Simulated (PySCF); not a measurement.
Isomers of C3H5N, mass 55.042 u with the commonest isotopes. Computed with PySCF, PBE0-D3(BJ)/def2-SVP geometry optimisation, gas phase. One conformer each, none proved a minimum here; rigid rotors.

Task: Order these by rotational constant A, largest first.
A. `[C-]#[N+]CC` (ethyl isocyanide)
B. `C1=NCC1` (1-azetine)
C. `CC1=NC1`

Result: A (28124 MHz), C (23090 MHz), B (14098 MHz).

Task: Order these by radius of gyration √(Σ m r²/M), largest first.
A. ethyl isocyanide (`[C-]#[N+]CC`)
B. `C1=NCC1` (1-azetine)
C. `[C@H]1(C)N=C1`
D. `CC1=NC1`

Result: A (1.437 Å), D (1.315 Å), C (1.280 Å), B (1.143 Å).

Task: Order these by dipole moment, smallest first.
A. `[C@@H]1(C)C=N1`
B. `C1=NCC1` (1-azetine)
C. `CC1=NC1`
D. `[N+](CC)#[C-]` (ethyl isocyanide)

Result: A (2.11 D), B (2.31 D), C (2.70 D), D (3.95 D).

```csv
SMILES,point group,Ia (u·Å²),Ib (u·Å²),Ic (u·Å²),κ,μa (D),μb (D),μc (D)
CC1=NC1,Cs,21.89,76.54,91.81,-0.88,2.00,1.81,0.00
[C-]#[N+]CC,Cs,17.97,98.88,110.49,-0.95,3.73,1.28,0.00
C[C@@H]1C=N1,C1,22.24,76.26,81.94,-0.94,0.60,2.02,0.15
C1=NCC1,Cs,35.85,39.35,68.74,0.63,2.20,0.71,0.00
```

Cost: 4 timed runs behind this (PBE0-D3(BJ)/def2-SVP geometry optimisation; inputs of 9 atoms) needed 6.5 to 13 s of wall time each, on one thread (processor not recorded).
